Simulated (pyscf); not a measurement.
H₂O (SMILES O) + O=Hf(OH)–Cl (SMILES [O]=[Hf]([OH])[Cl]) -> HO–Hf(OH)(OH)–Cl (SMILES [OH][Hf]([OH])([OH])[Cl]), an addition across a multiple bond or ene-type step (singlet surface; H–O broken, Hf–O, H–O formed). Single points on ωB97X-D3(BJ)/def2-SVP structures (PySCF, gas phase). Energies in kcal/mol from the separated reactants.

Small-basis levels: PySCF, no dispersion term, spherical d functions. AM1 to PM7: differences of heats of formation from MOPAC, which are fitted to 298 K values and so differ in kind from electronic energies by zero-point and thermal terms. Cost: rough CPU time at the saddle relative to B3LYP/6-31G*+LANL2DZ, from one job on a shared machine.

```json
[
 {"level": "SVWN5/6-31G*+LANL2DZ", "barrier": "-47.9", "reaction energy": "-85.5", "cost": "1.0"},
 {"level": "PBE/6-31G*+LANL2DZ", "barrier": "-34.5", "reaction energy": "-73.9", "cost": "1"},
 {"level": "B3LYP/LANL2DZ", "barrier": "-34.9", "reaction energy": "-97.0", "cost": "0.7"},
 {"level": "M06-2X/6-31G*+LANL2DZ", "barrier": "-35.0", "reaction energy": "-83.4", "cost": "3"},
 {"level": "B3LYP/6-311+G**+LANL2DZ", "barrier": "-25.3", "reaction energy": "-78.6", "cost": "2"},
 {"level": "PBE/def2-SVP", "barrier": "-38.5", "reaction energy": "-80.3", "cost": "2"},
 {"level": "PM6", "barrier": "68.5", "reaction energy": "-45.6", "cost": "–"},
 {"level": "ωB97M-D3(BJ)/def2-TZVP", "barrier": "-29.9", "reaction energy": "-81.0", "cost": "–"}
]
```

Against the last row the barrier runs from -18.0 (SVWN5/6-31G*+LANL2DZ) to +98.5 kcal/mol (PM6). ωB97M-D3(BJ)/def2-TZVP has limits of its own. On the reactant side the descent ends in an adduct with a Hf–O contact, 37.8 kcal/mol under the separated species and 5.7 kcal/mol under the saddle at ωB97X-D3(BJ)/def2-TZVP. At ωB97M-D3(BJ) the saddle lies under the separated reactants, which points to a path from their complex (located at ωB97X-D3(BJ) alone). What is counted as formed (Hf–O) is already present as a longer contact in the reactant adduct; forming that adduct is a step of its own. At the saddle there is also a short H–Hf contact that neither side keeps. At ωB97X-D3(BJ)/def2-TZVP the barrier from the zero used here is -32.1 kcal/mol. This is the saddle that the search found; another between the same sides may lie lower. In the def2 sets elements past Kr carry core potentials, without spin-orbit coupling.
